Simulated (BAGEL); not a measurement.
# C5H10S (thiane): HF/3-21G (density fitting with cc-pvqz-jkfit)

Aim: the vertical ionisation energy of C5H10S (thiane) at HF/3-21G (density fitting with cc-pvqz-jkfit), from 2 runs. 

Program for the calculation: BAGEL 1.2.2.

2 further runs of the same task are left out: 2 set aside as unsound or not needed. Runs told in other sessions of the task aren't counted.

## (1) Starting point

C5H10S: 16 atoms, total charge 0, spin state singlet. As SMILES, `C1CCSCC1`. The coordinates come from a PBE0-D4/def2-TZVP relaxation. This is one conformer, not always the lowest.

Bond lengths: C1–C2 1.523 Å, C2–C3 1.518 Å, C3–S4 1.805 Å, S4–C5 1.805 Å, C1–C6 1.523 Å, C5–C6 1.518 Å, C1–H7 1.094 Å, C1–H8 1.098 Å, C2–H9 1.095 Å, C2–H10 1.096 Å, C3–H11 1.092 Å, C3–H12 1.095 Å, C5–H13 1.095 Å, C5–H14 1.092 Å, C6–H15 1.096 Å, C6–H16 1.095 Å. Some angles: C1–C2–C3 112.6°, C2–C1–C6 113.2°, C2–C3–S4 112.7°, C3–S4–C5 98.0°, S4–C5–C6 112.7°, C1–C6–C5 112.6°, C1–C2–H9 109.7°, C1–C2–H10 109.5°, C3–C2–H9 109.0°, C3–C2–H10 108.9°.

## (2) The energy at HF/3-21G (density fitting with cc-pvqz-jkfit)

The input, calc.json:

```json
{ "bagel" : [

{
  "title" : "molecule",
  "basis" : "3-21g",
  "df_basis" : "cc-pvqz-jkfit",
  "angstrom" : "true",
  "geometry" : [
    { "atom" : "C", "xyz" : [      -0.398760,      -0.017830,       1.126410 ] },
    { "atom" : "C", "xyz" : [       1.071790,      -0.296150,       0.844950 ] },
    { "atom" : "C", "xyz" : [       1.296880,      -0.907950,      -0.526420 ] },
    { "atom" : "S", "xyz" : [       0.739300,       0.163020,      -1.867850 ] },
    { "atom" : "C", "xyz" : [      -0.957030,       0.410440,      -1.303460 ] },
    { "atom" : "C", "xyz" : [      -1.031310,       0.934030,       0.119910 ] },
    { "atom" : "H", "xyz" : [      -0.506890,       0.391650,       2.134830 ] },
    { "atom" : "H", "xyz" : [      -0.950800,      -0.966620,       1.117870 ] },
    { "atom" : "H", "xyz" : [       1.643940,       0.634730,       0.917590 ] },
    { "atom" : "H", "xyz" : [       1.467470,      -0.976990,       1.606950 ] },
    { "atom" : "H", "xyz" : [       2.358650,      -1.083230,      -0.711850 ] },
    { "atom" : "H", "xyz" : [       0.786590,      -1.874030,      -0.605850 ] },
    { "atom" : "H", "xyz" : [      -1.504860,      -0.533680,      -1.395820 ] },
    { "atom" : "H", "xyz" : [      -1.401590,       1.116260,      -2.008200 ] },
    { "atom" : "H", "xyz" : [      -2.082070,       1.099260,       0.383240 ] },
    { "atom" : "H", "xyz" : [      -0.531290,       1.907100,       0.167690 ] }
  ]
},

{
  "title" : "hf"
},

{
  "title" : "print",
  "file" : "orbitals.molden",
  "orbitals" : "true"
}

]}
```

On the command line:

```bash
BAGEL_NUM_THREADS=1 BAGEL calc.json > calc.out
```

What it wrote:

```text
* using 1 threads per process

  ===============================================================
  ===============================================================

  *** Geometry ***

  { "atom" : "C", "xyz" : [     -0.753547,     -0.033694,      2.128606 ] },
  { "atom" : "C", "xyz" : [      2.025390,     -0.559642,      1.596724 ] },
  { "atom" : "C", "xyz" : [      2.450748,     -1.715777,     -0.994790 ] },
  { "atom" : "S", "xyz" : [      1.397075,      0.308063,     -3.529725 ] },
  { "atom" : "C", "xyz" : [     -1.808525,      0.775619,     -2.463182 ] },
  { "atom" : "C", "xyz" : [     -1.948893,      1.765061,      0.226597 ] },
  { "atom" : "H", "xyz" : [     -0.957883,      0.740111,      4.034244 ] },
  { "atom" : "H", "xyz" : [     -1.796752,     -1.826647,      2.112468 ] },
  { "atom" : "H", "xyz" : [      3.106596,      1.199466,      1.733994 ] },
  { "atom" : "H", "xyz" : [      2.773116,     -1.846244,      3.036695 ] },
  { "atom" : "H", "xyz" : [      4.457203,     -2.047008,     -1.345202 ] },
  { "atom" : "H", "xyz" : [      1.486440,     -3.541403,     -1.144891 ] },
  { "atom" : "H", "xyz" : [     -2.843773,     -1.008509,     -2.637718 ] },
  { "atom" : "H", "xyz" : [     -2.648621,      2.109426,     -3.794948 ] },
  { "atom" : "H", "xyz" : [     -3.934542,      2.077300,      0.724219 ] },
  { "atom" : "H", "xyz" : [     -1.003993,      3.603897,      0.316888 ] },

  Number of auxiliary basis functions:     1188

  Since a DF basis is specified, we compute 2- and 3-index integrals:
    o Being stored without compression. Storage requirement is 0.058 GB

  Number of basis functions:       78
  Number of electrons      :       56

    * METHOD: MOLECULE                             2.12

  *** RHF ***

  === Nuclear Repulsion ===
   313.6132941658

      * DIIS with orbital gradients will be used.

  === RHF iteration (3-21g) ===
      0       -589.56337219          0.01232377           0.38
      1       -589.64194394          0.00295602           0.36
      2       -589.64799819          0.00134708           0.37
      3       -589.64893495          0.00009602           0.37
      4       -589.64894606          0.00003476           0.38
      5       -589.64894739          0.00000602           0.39
      6       -589.64894745          0.00000215           0.39
      7       -589.64894745          0.00000064           0.38
      8       -589.64894746          0.00000007           0.37
      9       -589.64894746          0.00000002           0.35
     10       -589.64894746          0.00000001           0.35
    * SCF iteration converged.

    * Permanent dipole moment:
           (    0.387046,     0.219413,    -0.750416) a.u.

    * METHOD: HF                                   4.76

    * METHOD: PRINT                                0.02

  ===============================================================
```

Run time: 7.2 s. Hardware: 1 thread of Arm Neoverse V1, shared host; peak memory 0.26 GiB.

## (3) The doublet cation at the same level

The input, job.json:

```json
{ "bagel": [

{
  "title": "molecule",
  "basis": "3-21g",
  "df_basis": "cc-pvqz-jkfit",
  "angstrom": true,
  "geometry": [
    { "atom": "C", "xyz": [   -0.398760,   -0.017830,    1.126410 ] },
    { "atom": "C", "xyz": [    1.071790,   -0.296150,    0.844950 ] },
    { "atom": "C", "xyz": [    1.296880,   -0.907950,   -0.526420 ] },
    { "atom": "S", "xyz": [    0.739300,    0.163020,   -1.867850 ] },
    { "atom": "C", "xyz": [   -0.957030,    0.410440,   -1.303460 ] },
    { "atom": "C", "xyz": [   -1.031310,    0.934030,    0.119910 ] },
    { "atom": "H", "xyz": [   -0.506890,    0.391650,    2.134830 ] },
    { "atom": "H", "xyz": [   -0.950800,   -0.966620,    1.117870 ] },
    { "atom": "H", "xyz": [    1.643940,    0.634730,    0.917590 ] },
    { "atom": "H", "xyz": [    1.467470,   -0.976990,    1.606950 ] },
    { "atom": "H", "xyz": [    2.358650,   -1.083230,   -0.711850 ] },
    { "atom": "H", "xyz": [    0.786590,   -1.874030,   -0.605850 ] },
    { "atom": "H", "xyz": [   -1.504860,   -0.533680,   -1.395820 ] },
    { "atom": "H", "xyz": [   -1.401590,    1.116260,   -2.008200 ] },
    { "atom": "H", "xyz": [   -2.082070,    1.099260,    0.383240 ] },
    { "atom": "H", "xyz": [   -0.531290,    1.907100,    0.167690 ] }
  ]
},
{
  "title": "uhf",
  "charge": 1,
  "nopen": 1
},
{
  "title": "print",
  "file": "orbitals.molden",
  "orbitals": true
}

]}
```

On the command line:

```bash
BAGEL_NUM_THREADS=1 BAGEL job.json > job.out
```

What it wrote:

```text
* using 1 threads per process

  ===============================================================
  ===============================================================

  *** Geometry ***

  { "atom" : "C", "xyz" : [     -0.753547,     -0.033694,      2.128606 ] },
  { "atom" : "C", "xyz" : [      2.025390,     -0.559642,      1.596724 ] },
  { "atom" : "C", "xyz" : [      2.450748,     -1.715777,     -0.994790 ] },
  { "atom" : "S", "xyz" : [      1.397075,      0.308063,     -3.529725 ] },
  { "atom" : "C", "xyz" : [     -1.808525,      0.775619,     -2.463182 ] },
  { "atom" : "C", "xyz" : [     -1.948893,      1.765061,      0.226597 ] },
  { "atom" : "H", "xyz" : [     -0.957883,      0.740111,      4.034244 ] },
  { "atom" : "H", "xyz" : [     -1.796752,     -1.826647,      2.112468 ] },
  { "atom" : "H", "xyz" : [      3.106596,      1.199466,      1.733994 ] },
  { "atom" : "H", "xyz" : [      2.773116,     -1.846244,      3.036695 ] },
  { "atom" : "H", "xyz" : [      4.457203,     -2.047008,     -1.345202 ] },
  { "atom" : "H", "xyz" : [      1.486440,     -3.541403,     -1.144891 ] },
  { "atom" : "H", "xyz" : [     -2.843773,     -1.008509,     -2.637718 ] },
  { "atom" : "H", "xyz" : [     -2.648621,      2.109426,     -3.794948 ] },
  { "atom" : "H", "xyz" : [     -3.934542,      2.077300,      0.724219 ] },
  { "atom" : "H", "xyz" : [     -1.003993,      3.603897,      0.316888 ] },

  Number of auxiliary basis functions:     1188

  Since a DF basis is specified, we compute 2- and 3-index integrals:
    o Being stored without compression. Storage requirement is 0.058 GB

  Number of basis functions:       78
  Number of electrons      :       56

    * METHOD: MOLECULE                             2.11

  *** Open-shell HF ***

  === Nuclear Repulsion ===
   313.6132941658

      * DIIS with orbital gradients will be used.

  === UHF iteration (3-21g) ===
      0       -589.25590095          0.02406899           0.76
      1       -589.35623856          0.00643420           0.76
      2       -589.36697865          0.00301515           0.73
      3       -589.36908481          0.00099190           0.74
      4       -589.36979318          0.00031106           0.74
      5       -589.36991287          0.00011366           0.76
      6       -589.36993785          0.00001972           0.78
      7       -589.36994329          0.00000830           0.77
      8       -589.36994555          0.00000508           0.76
      9       -589.36994720          0.00000332           0.76
     10       -589.36994793          0.00000143           0.73
     11       -589.36994792          0.00000059           0.74
     12       -589.36994791          0.00000029           0.78
     13       -589.36994794          0.00000016           0.76
     14       -589.36994795          0.00000008           0.76
     15       -589.36994795          0.00000004           0.77
     16       -589.36994795          0.00000002           0.77
     17       -589.36994795          0.00000001           0.77
    * SCF iteration converged.

    * S^2 (UHF) is 0.7591

    * Permanent dipole moment:
           (   -0.012880,     0.276289,     0.506126) a.u.

    * METHOD: UHF                                 14.29

    * METHOD: PRINT                                0.02

  ===============================================================
```

It took 17 s on 1 thread of Arm Neoverse V1, shared host; peak memory 0.26 GiB.

## (4) Outcome

At HF/3-21G (density fitting with cc-pvqz-jkfit):

| quantity | value |
| --- | --- |
| singlet C5H10S: total energy | -589.64895 Eh |
| singlet C5H10S: dipole moment | 2.22 D |
| singlet C5H10S: HOMO energy | -9.03 eV |
| singlet C5H10S: LUMO energy | 6.02 eV |
| singlet C5H10S: HOMO–LUMO gap | 15.05 eV |
| doublet cation: total energy | -589.36995 Eh |
| doublet cation: ⟨S²⟩ | 0.759 |
| vertical ionisation energy (to the doublet cation) | 7.592 eV |

In words: Removing an electron at fixed nuclei costs 7.59 eV (175 kcal/mol). The negative HOMO energy of the first species, 9.03 eV, lies 1.44 eV above that difference.
